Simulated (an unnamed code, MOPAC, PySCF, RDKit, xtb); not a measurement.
Dimer: H2O (SMILES O) (first 3 atoms) with ClF (SMILES FCl); geometry from B3LYP-D3(BJ)/def2-TZVP, rigid monomers moved along the line of their centres of mass till O1···Cl5 is 2.82 Å.
(charge 0, multiplicity 1):
```xyz
5

O     -0.32912     0.46415     0.02711
H     -0.71489    -0.33334    -0.35451
H      0.54676     0.55023    -0.36768
F      0.44759    -0.58169     4.31980
Cl     0.14423    -0.17181     2.72950
```

| level | interaction energy (meV) | minus MP2/CBS(aug-cc-pV(T+d)Z, aug-cc-pV(Q+d)Z) + ΔCCSD(T)/aug-cc-pV(T+d)Z | cost |
|---|---|---|---|
| MMFF94 | 162.9 | 367.1 | - |
| AM1 | -4.1 | 200.1 | - |
| PM3 | -46.9 | 157.4 | - |
| PM6 | -125.0 | 79.3 | - |
| PM7 | -96.3 | 108.0 | - |
| GFN2-xTB | -136.0 | 68.2 | - |
| HF/6-31G* | -177.5 | 26.8 | - |
| HF/aug-cc-pV(Q+d)Z | -139.9 | 64.4 | - |
| PBE-D4/def2-TZVPPD | -273.6 | -69.4 | ×1 |
| r2SCAN/def2-TZVPPD | -265.7 | -61.4 | ×2 |
| r2SCAN-D3(BJ)/def2-TZVPPD | -273.0 | -68.7 | ×2 |
| r2SCAN-D4/def2-TZVPPD | -272.0 | -67.8 | ×2 |
| B3LYP/3-21G (no counterpoise) | -429.4 | -225.2 | - |
| B3LYP/6-31G* | -232.8 | -28.5 | - |
| B3LYP-D3(BJ)/def2-TZVPPD | -237.5 | -33.2 | ×1 |
| M06-2X/6-31G* (no counterpoise) | -314.0 | -109.7 | - |
| MP2/aug-cc-pV(T+d)Z | -204.3 | -0.1 | - |
| MP2/CBS(aug-cc-pV(T+d)Z, aug-cc-pV(Q+d)Z) | -214.7 | -10.4 | - |
| CCSD(T)/aug-cc-pV(D+d)Z | -184.4 | 19.8 | ×5 |
| MP2/CBS(aug-cc-pV(T+d)Z, aug-cc-pV(Q+d)Z) + ΔCCSD(T)/aug-cc-pV(T+d)Z | -204.2 | 0.0 | ×50 |

 The comparison column counts from a level with limits of its own.

The rows run from -429.4 (B3LYP/3-21G (no counterpoise)) to 162.9 meV (MMFF94). The dispersion term adds -7.3 in r2SCAN-D3(BJ), -6.4 in r2SCAN-D4.

Monomers are frozen at their geometry in the pair; levels with a basis set take the counterpoise correction. Rows marked so take none.

Cores are frozen in the correlated methods. CBS: X⁻³ extrapolation of the correlation energy, Hartree–Fock from the larger set. Rows in 3-21G, 6-31G* carry no dispersion term and start afresh at each structure (6-31G* with six Cartesian d functions). The state that AM1, PM3, PM6, PM7 reach isn't checked; PM7 holds dispersion and hydrogen-bond terms.

Run with the unnamed code (Gaussian orbitals); MOPAC for AM1, PM3, PM6, PM7 (differences of heats of formation); PySCF for 3-21G rows, 6-31G* rows, the dispersion terms; RDKit for the force fields; xtb for the GFN methods.

Costs are rough ratios of core time to PBE/def2-TZVPPD (about 2.6 s over the structures, on one shared machine); a dash marks a level with no comparable run of its own.

The unnamed code is an electronic-structure program.
